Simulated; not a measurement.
Job for the program: R-wB97X-V/def2-TZVPPD on CH3NO (SMILES NC=O) with ghost functions, monomers drawn apart or pushed together. Files ending in .json are basis or fitting sets from the Basis Set Exchange.

Input:
```yaml
crystal:
  periodic: [false, false, false]
  atoms:
    - {symbol: N, position_ang: [1.02868480, 0.74950730, 4.34531618]}
    - {symbol: C, position_ang: [-0.04596648, 0.03655072, 4.76157781]}
    - {symbol: O, position_ang: [-0.83738173, -0.51615754, 4.03128449]}
    - {symbol: H, position_ang: [1.20870006, 0.84575121, 3.35901241]}
    - {symbol: H, position_ang: [1.64964837, 1.18636258, 5.00289427]}
    - {symbol: H, position_ang: [-0.13213958, 0.00769104, 5.86312647]}
basis:
  gaussian:
    orbitals: def2-TZVPPD.json
    ghost_atoms:
      - {symbol: H, position_ang: [-0.31464169, -0.21504588, 0.47386967]}
      - {symbol: H, position_ang: [0.00558872, -0.00639791, -0.16753557]}
hamiltonian:
  xc: {name: wB97X-V}
scf: {lower_state_search: off}
```

The log:

```
WARN dft: RAYON_NUM_THREADS=1 ignored (pool sized by the plan → 1); use --threads N
Functional definition: wB97X-V
these checks for a lower state are left out or cut short: stability, starts, cluster_reference, orbital_swaps, neighbouring_geometries, increment
integrals: 0.09 GiB planned
818 factors; their error is unknown
integrals: 0.13 GiB planned
268 factors; integrals over basis functions are off by at most 3.2e-5 eV
mean field: 0.98 GiB planned
mean field evaluation 1: about -4618.9659 eV, gradient 5.2e1 eV
mean field evaluation 2: about -4618.1922 eV, gradient 5.8e1 eV
mean field evaluation 4: about -4623.5572 eV, gradient 2.5e0 eV
mean field evaluation 8: about -4623.5747 eV, gradient 1.5e-1 eV
mean field evaluation 16: about -4623.5786 eV, gradient 5.1e-5 eV
mean field -4623.57860909 eV, -169.9133799101 hartree, gradient 4.7e-6 eV, S^2 0.000000; 0 other end points of the search recorded, 0 dependent functions left out
reference -4623.57860696 eV, -169.9133798317 hartree; 12, 12 occupied and 187, 187 virtual orbitals, 818 factors
Total energy: -4623.57860696 eV, -169.9133798317 hartree
Checks for a lower state left out: stability, starts, cluster_reference, orbital_swaps, neighbouring_geometries, increment
```

Self-consistency was reached.

Cost: very roughly 5 core-seconds.
